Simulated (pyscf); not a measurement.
Single points on ωB97X-D3(BJ)/def2-SVP structures (PySCF, gas phase). MP2 and CC: frozen core, UHF for open shells. ΔMP2 is the change of the MP2 total energy from the triple- to the quadruple-zeta basis.

### Question
H₃Si–PH–GaH₂ (SMILES [SiH3][PH][GaH2]) → HP=GaH (SMILES [PH]=[GaH]) + SiH₄ (SMILES [SiH4])
Surface: singlet. Broken: P–Si, Ga–H. Formed: H–Si. Give ΔE‡ and ΔE from CCSD(T)/def2-TZVPP + ΔMP2(QZVPP), relative to the reactant's lowest minimum found.

### Answer
ΔE‡ = 45.0 kcal/mol, ΔE = +33.3 kcal/mol. Zero-point energy shifts the barrier by +0.1 kcal/mol. It is an elimination, with an imaginary mode of 390i cm⁻¹. On the product side the descent ends in a complex, 5.0 kcal/mol under the separated species and 13.6 kcal/mol under the saddle at ωB97X-D3(BJ)/def2-TZVP. At the saddle there is also a short Ga–Si contact that neither side keeps. At ωB97X-D3(BJ)/def2-TZVP the barrier from the zero used here is 49.2 kcal/mol. HP=GaH lies 17.6 kcal/mol over its isomer H₂P–Ga [singlet] (electronic energy, ωB97M-D3(BJ)/def2-TZVP). This is the saddle that the search found; another between the same sides may lie lower. The CCSD(T) − MP2 part came from the unnamed code, without density fitting, on the same reference. The frozen core leaves the outer d or s,p core shells of the metals and heavy elements correlated in the MP2 and CC values, and def2-TZVPP describes them poorly, which can shift differences by a few kcal/mol. Elements up to Kr have no core potential and no relativistic terms here.
